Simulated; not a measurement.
Born–Oppenheimer molecular dynamics of CHNS (4 atoms, charge 0, multiplicity 1). It starts from a relaxed structure.

All numbers below come from UKS PBE0-D4/def2-SVP.

- ensemble: NVE (velocity Verlet)
- time step: 0.5 fs
- steps asked: 166
- starting velocities drawn for: 500 K
- seed: 645999

First frame:

```xyz
4
Properties=species:S:1:pos:R:3
N 0.990 -0.254 1.474
C 0.379 -0.280 0.486
S -0.495 -0.419 -0.957
H -0.818 0.893 -1.023
```

Q: What does the run give?

A: The run went to its last step.

| Property | Result |
| --- | --- |
| steps done | 166 |
| time covered | 83 fs |
| mean temperature over the second half | 251 K |
| spread of the potential energy over the second half | 5.7 meV per atom |
| mean potential energy of the second half above the start | 16.2 meV per atom |

The conserved energy stayed within 0.24 meV per atom of its start (net change 0.23 meV per atom), so the integration is sound. The temperature averaged 0.50 of the 500 K drawn at the start: a run that starts near a minimum puts about half its kinetic energy into the potential. A run of 0.083 ps of so small a system gives no equilibrium averages.

Q: What happens to the structure?

A: The same pairs are bonded in the first frame and the last. Pairs count as bonded within 1.25 times the sum of covalent radii (0.12 Å more for H–H). This is one draw of velocities; another would differ in detail.

Q: How do temperature and energy run in time?

A: 
```json
{"time (fs)": "0.0", "T (K)": "500", "potential energy less start (eV)": "0.000", "conserved less start (meV/atom)": "0.00"}
{"time (fs)": "6.5", "T (K)": "391", "potential energy less start (eV)": "0.028", "conserved less start (meV/atom)": "0.04"}
{"time (fs)": "13.0", "T (K)": "276", "potential energy less start (eV)": "0.058", "conserved less start (meV/atom)": "0.05"}
{"time (fs)": "19.5", "T (K)": "178", "potential energy less start (eV)": "0.084", "conserved less start (meV/atom)": "0.13"}
{"time (fs)": "26.0", "T (K)": "149", "potential energy less start (eV)": "0.091", "conserved less start (meV/atom)": "0.14"}
{"time (fs)": "32.5", "T (K)": "130", "potential energy less start (eV)": "0.096", "conserved less start (meV/atom)": "0.19"}
{"time (fs)": "39.0", "T (K)": "204", "potential energy less start (eV)": "0.077", "conserved less start (meV/atom)": "0.19"}
{"time (fs)": "45.5", "T (K)": "255", "potential energy less start (eV)": "0.064", "conserved less start (meV/atom)": "0.19"}
{"time (fs)": "52.0", "T (K)": "276", "potential energy less start (eV)": "0.059", "conserved less start (meV/atom)": "0.18"}
{"time (fs)": "58.5", "T (K)": "170", "potential energy less start (eV)": "0.086", "conserved less start (meV/atom)": "0.17"}
{"time (fs)": "65.0", "T (K)": "205", "potential energy less start (eV)": "0.077", "conserved less start (meV/atom)": "0.15"}
{"time (fs)": "71.5", "T (K)": "243", "potential energy less start (eV)": "0.067", "conserved less start (meV/atom)": "0.13"}
{"time (fs)": "78.0", "T (K)": "172", "potential energy less start (eV)": "0.085", "conserved less start (meV/atom)": "0.15"}
```

Time of the run: 3.8 min on 1 CPU thread of a shared host.
